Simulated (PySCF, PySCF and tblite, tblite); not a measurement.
# C₄H₆O: conformers and averaged spectra

Which conformers does C₄H₆O (`C=COC=C`) populate, and what do their averaged NMR parameters look like?

Programs: PySCF 2.14.0 with density-fitted response routines of our own, and tblite 0.8.0. All values are computed, except where a source is named. Atoms count from 0 throughout.

## (1) The molecule as given

11 atoms, charge 0, multiplicity 1; geometry from: MMFF94s geometry.

Bonds of the start (Å): C0–C1 1.32, C0–H5 1.10, C0–H6 1.09, C1–H7 1.08, C1–O2 1.39, C3–C4 1.34, C3–H8 1.07, C4–H10 1.08, C4–H9 1.08, O2–C3 1.38.

## (2) GFN2-xTB relaxation, conformer 1

Job settings and geometry (Å):

```
{"job": {"xc": "GFN2-xTB", "basis": "xTB", "kind": "relax"}, "charge": 0, "multiplicity": 1}
C     -1.994200     0.141400    -0.057100
C     -1.154600    -0.879000    -0.146700
O      0.213300    -0.872100     0.094700
C      0.955100     0.237400    -0.246700
C      2.225900     0.354100     0.155200
H     -3.067200    -0.009300    -0.235700
H     -1.677300     1.147300     0.203800
H     -1.464800    -1.892200    -0.343200
H      0.462200     0.962800    -0.851700
H      2.807500     1.222700    -0.129900
H      2.699700    -0.410400     0.751300
```

Command:

```sh
OMP_NUM_THREADS=1 python ens_run.py task.json out
```

The driver reads the study from task.json and runs its stages one after another.

The program printed:

```text
step      E/eV     max force
  0    -424.97386    1.424
  1    -425.00780    0.931
  2    -425.01969    0.366
  3    -425.02552    0.245
  4    -425.02984    0.174
  5    -425.03214    0.171
  6    -425.03550    0.151
  7    -425.03743    0.134
  8    -425.03921    0.134
  9    -425.04108    0.132
 10    -425.04272    0.119
 11    -425.04396    0.096
 12    -425.04504    0.109
 13    -425.04648    0.112
 14    -425.04836    0.137
 15    -425.05016    0.135
 16    -425.05165    0.096
 17    -425.05310    0.106
 18    -425.05436    0.095
 19    -425.05523    0.084
 20    -425.05578    0.064
 21    -425.05617    0.051
 22    -425.05654    0.051
 23    -425.05684    0.052
 24    -425.05702    0.038
 25    -425.05702    0.038
 26    -425.05709    0.028
 27    -425.05729    0.040
 28    -425.05734    0.028
 29    -425.05742    0.042
 30    -425.05761    0.041
 31    -425.05768    0.028
 32    -425.05776    0.029
 33    -425.05781    0.025
 34    -425.05786    0.022
 35    -425.05790    0.022
 36    -425.05794    0.019
 37    -425.05798    0.020
 38    -425.05801    0.017
 39    -425.05805    0.020
 40    -425.05810    0.021
 41    -425.05814    0.025
 42    -425.05818    0.019
 43    -425.05821    0.016
 44    -425.05824    0.018
 45    -425.05826    0.015
 46    -425.05828    0.014
 47    -425.05830    0.015
 48    -425.05832    0.018
 49    -425.05834    0.015
 50    -425.05835    0.009
 51    -425.05836    0.007
 52    -425.05836    0.006
 53    -425.05837    0.012
 54    -425.05839    0.017
 55    -425.05840    0.016
 56    -425.05842    0.009
 57    -425.05843    0.009
 58    -425.05844    0.013
 59    -425.05846    0.015
 60    -425.05848    0.016
 61    -425.05850    0.009
 62    -425.05851    0.009
 63    -425.05852    0.010
 64    -425.05854    0.013
 65    -425.05855    0.010
 66    -425.05856    0.008
 67    -425.05857    0.010
 68    -425.05858    0.013
 69    -425.05860    0.013
 70    -425.05861    0.009
 71    -425.05862    0.007
 72    -425.05862    0.007
 73    -425.05863    0.010
 74    -425.05864    0.012
 75    -425.05866    0.013
 76    -425.05867    0.011
 77    -425.05869    0.010
 78    -425.05871    0.010
 79    -425.05873    0.010
 80    -425.05874    0.008
 81    -425.05874    0.004
```

The energy fell by 0.085 eV, and the atoms moved 0.12 Å (root mean square).

**GFN2-xTB relaxation, conformer 2**

Job settings and geometry (Å):

```
{"job": {"xc": "GFN2-xTB", "basis": "xTB", "kind": "relax"}, "charge": 0, "multiplicity": 1}
C      2.365500     0.345700     0.248800
C      1.177000    -0.278300     0.278600
O      0.006900     0.381400     0.116600
C     -1.180900    -0.307000     0.154500
C     -2.362000     0.283500     0.006600
H      3.281000    -0.192700     0.387200
H      2.408200     1.421500     0.073000
H      1.107400    -1.342400     0.463000
H     -1.084500    -1.379700     0.343600
H     -3.289000    -0.281300     0.045400
H     -2.424400     1.351900    -0.181300
```

The program printed:

```text
step      E/eV     max force
  0    -425.02808    1.135
  1    -425.04424    0.960
  2    -425.05464    0.279
  3    -425.05973    0.290
  4    -425.06267    0.194
  5    -425.06386    0.091
  6    -425.06480    0.101
  7    -425.06559    0.134
  8    -425.06627    0.073
  9    -425.06664    0.052
 10    -425.06682    0.041
 11    -425.06694    0.039
 12    -425.06694    0.039
 13    -425.06699    0.029
 14    -425.06708    0.028
 15    -425.06711    0.026
 16    -425.06717    0.017
 17    -425.06719    0.012
 18    -425.06721    0.012
 19    -425.06722    0.011
 20    -425.06723    0.009
 21    -425.06724    0.009
 22    -425.06725    0.010
 23    -425.06726    0.012
 24    -425.06727    0.008
 25    -425.06727    0.008
 26    -425.06728    0.008
 27    -425.06728    0.008
 28    -425.06729    0.008
 29    -425.06730    0.008
 30    -425.06731    0.008
 31    -425.06731    0.007
 32    -425.06732    0.009
 33    -425.06732    0.006
 34    -425.06732    0.002
```

The energy fell by 0.039 eV, and the atoms moved 0.03 Å (root mean square).

GFN2-xTB relaxation, conformer 3:

Job settings and geometry (Å):

```
{"job": {"xc": "GFN2-xTB", "basis": "xTB", "kind": "relax"}, "charge": 0, "multiplicity": 1}
C      1.436200     0.526300     0.849300
C      0.972900     0.972900    -0.340400
O      0.259100     0.254000    -1.250500
C     -0.739600    -0.609300    -0.881400
C     -1.623900    -0.451800     0.124800
H      2.020800     1.171900     1.483200
H      1.222200    -0.473500     1.195300
H      1.216200     1.955900    -0.718200
H     -0.753300    -1.469300    -1.543800
H     -2.390000    -1.198100     0.310700
H     -1.615100     0.431100     0.745000
```

The program printed:

```text
step      E/eV     max force
  0    -424.89730    1.689
  1    -424.92045    1.451
  2    -424.94803    0.270
  3    -424.95310    0.173
  4    -424.95717    0.138
  5    -424.95847    0.148
  6    -424.96095    0.119
  7    -424.96246    0.140
  8    -424.96387    0.149
  9    -424.96549    0.119
 10    -424.96737    0.129
 11    -424.96902    0.109
 12    -424.97048    0.109
 13    -424.97218    0.123
 14    -424.97479    0.150
 15    -424.97820    0.189
 16    -424.98154    0.184
 17    -424.98466    0.164
 18    -424.98819    0.185
 19    -424.99146    0.156
 20    -424.99428    0.143
 21    -424.99682    0.136
 22    -424.99917    0.170
 23    -425.00100    0.136
 24    -425.00210    0.075
 25    -425.00285    0.081
 26    -425.00367    0.079
 27    -425.00460    0.102
 28    -425.00550    0.088
 29    -425.00613    0.052
 30    -425.00649    0.047
 31    -425.00678    0.061
 32    -425.00720    0.074
 33    -425.00811    0.086
 34    -425.00905    0.077
 35    -425.00980    0.066
 36    -425.01042    0.064
 37    -425.01109    0.071
 38    -425.01178    0.073
 39    -425.01238    0.057
 40    -425.01279    0.055
 41    -425.01301    0.046
 42    -425.01310    0.029
 43    -425.01310    0.029
 44    -425.01312    0.024
 45    -425.01315    0.014
 46    -425.01316    0.008
 47    -425.01316    0.006
 48    -425.01316    0.004
 49    -425.01317    0.005
 50    -425.01317    0.006
 51    -425.01317    0.005
 52    -425.01317    0.004
```

Gain 0.116 eV; displacement 0.25 Å root mean square.

## (3) DFT optimisation, conformer 1: PBE0-D3(BJ)/def2-SVP

Job settings and geometry (Å):

```
{"job": {"kind": "geom", "xc": "PBE0", "basis": "def2-SVP", "d3": "d3bj", "grid": 1, "maxiter": 40}, "charge": 0, "multiplicity": 1}
C     -1.952719     0.142683    -0.099402
C     -1.128512    -0.893077    -0.127298
O      0.224620    -0.903175    -0.042794
C      0.930671     0.246668    -0.219850
C      2.194763     0.346234     0.156907
H     -3.011548    -0.015244    -0.173568
H     -1.623934     1.161345     0.005095
H     -1.491916    -1.909969    -0.199914
H      0.413085     1.052519    -0.726691
H      2.757846     1.239084    -0.035524
H      2.693066    -0.464398     0.656938
```

The program printed:

```text
step   0  E = -230.75888168  max force = 0.012112
step   1  E = -230.76038754  max force = 0.001728
step   2  E = -230.76051634  max force = 0.000888
step   3  E = -230.76052164  max force = 0.003553
step   4  E = -230.76061010  max force = 0.001065
step   5  E = -230.76060337  max force = 0.001310
step   6  E = -230.76061994  max force = 0.000764
step   7  E = -230.76063046  max force = 0.000340
optimisation converged
```

It took 20 s on 1 thread of INTEL XEON PLATINUM 8581C at 2.10GHz, shared host; peak memory 0.41 GiB.

Relaxing gained 0.048 eV and moved the atoms by 0.15 Å on average (rms).

## (4) DFT optimisation, conformer 2: PBE0-D3(BJ)/def2-SVP

Job settings and geometry (Å):

```
{"job": {"kind": "geom", "xc": "PBE0", "basis": "def2-SVP", "d3": "d3bj", "grid": 1, "maxiter": 40}, "charge": 0, "multiplicity": 1}
C      2.336712     0.346059     0.245951
C      1.165239    -0.268222     0.283677
O     -0.001508     0.399080     0.109489
C     -1.161231    -0.300369     0.162023
C     -2.338988     0.281533     0.002494
H      3.248359    -0.201308     0.386624
H      2.404692     1.404601     0.074314
H      1.077918    -1.337989     0.456283
H     -1.062876    -1.367747     0.343304
H     -3.244835    -0.291166     0.047769
H     -2.418058     1.338199    -0.175993
```

The program printed:

```text
step   0  E = -230.75919641  max force = 0.012753
step   1  E = -230.76042556  max force = 0.002038
step   2  E = -230.76043459  max force = 0.000346
optimisation converged
```

It took 6.7 s on 1 thread of INTEL XEON PLATINUM 8581C at 2.10GHz, shared host; peak memory 0.42 GiB.

Gain 0.034 eV; displacement 0.02 Å root mean square.

## (5) DFT optimisation, conformer 3: PBE0-D3(BJ)/def2-SVP

Job settings and geometry (Å):

```
{"job": {"kind": "geom", "xc": "PBE0", "basis": "def2-SVP", "d3": "d3bj", "grid": 1, "maxiter": 40}, "charge": 0, "multiplicity": 1}
C      1.292223     0.620321     0.878694
C      1.014142     0.939813    -0.374379
O      0.255275     0.260532    -1.276350
C     -0.755468    -0.576454    -0.917692
C     -1.502446    -0.550805     0.173639
H      1.958149     1.234707     1.454406
H      0.892304    -0.254219     1.359359
H      1.460402     1.801859    -0.855142
H     -0.945446    -1.277572    -1.721315
H     -2.307013    -1.252010     0.289177
H     -1.356699     0.163699     0.963639
```

The program printed:

```text
step   0  E = -230.75521673  max force = 0.010715
step   1  E = -230.75665010  max force = 0.001380
step   2  E = -230.75669779  max force = 0.001977
step   3  E = -230.75655436  max force = 0.002856
step   4  E = -230.75666258  max force = 0.001870
step   5  E = -230.75672836  max force = 0.000637
step   6  E = -230.75672891  max force = 0.000254
optimisation converged
```

It took 17 s on 1 thread of INTEL XEON PLATINUM 8581C at 2.10GHz, shared host; peak memory 0.43 GiB.

Relaxing gained 0.041 eV and moved the atoms by 0.09 Å on average (rms).

## (6) Shieldings, conformer 1: PBE0/pcSseg-1 in methanol

Job settings and geometry (Å):

```
{"job": {"xc": "PBE0", "basis": "pcSseg-1", "solvent": "methanol", "kind": "nmr", "pop": true}, "charge": 0, "multiplicity": 1}
C     -1.878337     0.143914     0.056433
C     -1.096310    -0.925482    -0.107879
O      0.255941    -0.959597    -0.115628
C      0.949961     0.189402    -0.316247
C      2.171694     0.369000     0.180033
H     -2.960599     0.015977     0.027723
H     -1.484829     1.145480     0.239034
H     -1.500896    -1.932034    -0.242811
H      0.447032     0.925485    -0.955309
H      2.730386     1.273002    -0.062550
H      2.635067    -0.385043     0.819216
```

The program printed:

```text
coarse grid: 9152 points
cycle   1  E = -230.8114584937  dE =  6.232e-01  |g| = 4.903e-01  |ddm| = 2.857e+00
cycle   2  E = -230.7938747580  dE =  1.758e-02  |g| = 5.810e-01  |ddm| = 6.628e-01
cycle   3  E = -230.8605719771  dE = -6.670e-02  |g| = 6.518e-02  |ddm| = 3.668e-01
cycle   4  E = -230.8614477054  dE = -8.757e-04  |g| = 1.779e-02  |ddm| = 5.155e-02
cycle   5  E = -230.8615249984  dE = -7.729e-05  |g| = 3.498e-03  |ddm| = 1.459e-02
cycle   6  E = -230.8615269003  dE = -1.902e-06  |g| = 1.937e-03  |ddm| = 3.466e-03
final grid: 88272 points
cycle   7  E = -230.9023057030  dE = -1.597e-05  |g| = 1.077e-02  |ddm| = 2.097e-02
cycle   8  E = -230.9022764427  dE =  2.926e-05  |g| = 1.660e-02  |ddm| = 1.548e-02
cycle   9  E = -230.9023278978  dE = -5.146e-05  |g| = 1.605e-03  |ddm| = 9.988e-03
cycle  10  E = -230.9023285158  dE = -6.181e-07  |g| = 2.414e-04  |ddm| = 1.329e-03
cycle  11  E = -230.9023285269  dE = -1.102e-08  |g| = 1.111e-04  |ddm| = 2.236e-04
cycle  12  E = -230.9023285299  dE = -3.067e-09  |g| = 1.230e-05  |ddm| = 8.045e-05
cycle  13  E = -230.9023285299  dE = -1.967e-11  |g| = 8.525e-06  |ddm| = 1.447e-05
converged SCF energy = -230.9023285299

GIAO shielding tensors (ppm)
atom      isotropic    diamagn.    paramagn.     s11        s22        s33       span
  0 C       90.172     258.692    -168.521     -7.566    107.612    170.469    178.035
  1 C       26.668     250.684    -224.016    -84.269     61.170    103.103    187.372
  2 O      139.112     398.239    -259.128     64.249     85.186    267.900    203.650
  3 C       30.616     257.053    -226.437    -79.444     66.580    104.712    184.157
  4 C       83.363     255.725    -172.361    -21.108    107.571    163.627    184.735
  5 H       26.715      28.756      -2.041     25.306     25.707     29.131      3.826
  6 H       26.684      32.196      -5.512     24.217     24.874     30.962      6.745
  7 H       24.534      29.034      -4.499     21.501     25.118     26.984      5.483
  8 H       24.600      32.164      -7.564     22.450     23.667     27.682      5.233
  9 H       26.405      29.221      -2.816     24.258     25.432     29.523      5.264
 10 H       26.150      30.272      -4.121     23.470     24.845     30.135      6.665
```

It took 8.4 s on 1 thread of INTEL XEON PLATINUM 8581C at 2.10GHz, shared host; peak memory 0.61 GiB.

Key values: HOMO -6.70 eV, LUMO 0.03 eV; dipole 1.10 D.

The fields below are evaluated on a grid from the run's orbitals.

Frontier orbitals at PBE0/pcSseg-1, with the share of their density that lies nearest to each atom:

```csv
orbital,energy (eV),lies on
HOMO,-6.70,"C0, C4 about 22 % each; O2 22 %; C1, C3 about 9 % each"
LUMO,0.03,"C1, C3, C4 about 18 % each; C0 14 %"
```

ELF in a plane through or near 7 of the atoms.

Ten even steps from '0' (0.00) to '9' (1.00):
```
0000000000000000000000000000
0000000000000000000000000000
0000000000000000000000000000
0000000000000000000000000000
0000000000000000441000000000
0000036300000003995100000000
0000499930025104997335510000
0000899972158502886689960000
0000899975567510541499990000
0000389724833410672499980000
0000025434825654477446730000
0000026765537458344300000000
0000026863027337369830000000
0000014641038983499992000000
0000001100027761299994000000
0000000000003320089970000000
0000000000000000024300000000
0000000000000000000000000000
0000000000000000000000000000
0000000000000000000000000000
```
The map spans 11.0 Å across and 8.4 Å up, centred on the molecule. Atoms in the plane (x, y in Å): C0 (1.8, 0.5), C1 (1.3, -0.7), O2 (-0.1, -1.0), C3 (-0.9, 0.1), C4 (-2.2, 0.0), H7 (1.9, -1.6), H9 (-2.9, 0.8).

On the surface of density 0.002 e/bohr³ the electrostatic potential runs from -1.11 V near O2 to 1.09 V near H8.

## (7) Single-point energy, conformer 1: PBE0/def2-TZVP in methanol

The job, as its differences from that of step 6:

```diff
@@ -1,2 +1,2 @@
-{"job": {"xc": "PBE0", "basis": "pcSseg-1", "solvent": "methanol", "kind": "nmr", "pop": true}, "charge": 0, "multiplicity": 1}
+{"job": {"xc": "PBE0", "basis": "def2-TZVP", "solvent": "methanol", "kind": "sp"}, "charge": 0, "multiplicity": 1}
 C     -1.878337     0.143914     0.056433
```

The program printed:

```text
coarse grid: 9152 points
cycle   1  E = -230.9718055641  dE =  6.155e-01  |g| = 5.135e-01  |ddm| = 2.409e+00
cycle   2  E = -230.9515954453  dE =  2.021e-02  |g| = 6.157e-01  |ddm| = 7.350e-01
cycle   3  E = -231.0246139177  dE = -7.302e-02  |g| = 7.180e-02  |ddm| = 4.153e-01
cycle   4  E = -231.0255391141  dE = -9.252e-04  |g| = 2.435e-02  |ddm| = 5.096e-02
cycle   5  E = -231.0256597884  dE = -1.207e-04  |g| = 7.995e-03  |ddm| = 1.775e-02
cycle   6  E = -231.0256718103  dE = -1.202e-05  |g| = 3.191e-03  |ddm| = 6.532e-03
cycle   7  E = -231.0256741946  dE = -2.384e-06  |g| = 3.772e-04  |ddm| = 2.504e-03
final grid: 88272 points
cycle   8  E = -231.0165352751  dE = -4.699e-05  |g| = 9.178e-03  |ddm| = 6.506e-02
cycle   9  E = -231.0165196215  dE =  1.565e-05  |g| = 1.315e-02  |ddm| = 1.130e-02
cycle  10  E = -231.0165507684  dE = -3.115e-05  |g| = 1.752e-03  |ddm| = 7.097e-03
cycle  11  E = -231.0165514295  dE = -6.611e-07  |g| = 2.865e-04  |ddm| = 1.393e-03
cycle  12  E = -231.0165514443  dE = -1.473e-08  |g| = 1.540e-04  |ddm| = 2.827e-04
cycle  13  E = -231.0165514499  dE = -5.689e-09  |g| = 1.599e-05  |ddm| = 1.046e-04
cycle  14  E = -231.0165514500  dE = -6.014e-11  |g| = 4.552e-06  |ddm| = 2.312e-05
converged SCF energy = -231.0165514500
```

It took 5.5 s on 1 thread of INTEL XEON PLATINUM 8581C at 2.10GHz, shared host; peak memory 0.74 GiB.

This run: HOMO -6.69 eV, LUMO -0.02 eV; dipole 0.99 D.

(Part 1 of 3 ends here.)

Hardware used for the timed runs behind this: one thread of Intel Xeon Platinum 8581C. The machines were shared with other jobs.
